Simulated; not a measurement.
System: bcc Hf (high-temperature phase). Method: PBE (PAW).

Settings: plane-wave cutoff 500 eV, scalar-relativistic PAW data made under PBE.

Computed at the level's own relaxed cell.

Problem. Estimate the volume per atom and lattice constant a that the calculation returns.

Solution. 
- volume per atom = 22.35 Å³/atom
- lattice constant a = 3.549 Å

Note: symmetry holds this phase in the static calculation, where it need not be a minimum; the relaxation could not lower the start's symmetry, so the cell can be a saddle point above a distorted one.

Spin–orbit coupling is not included.
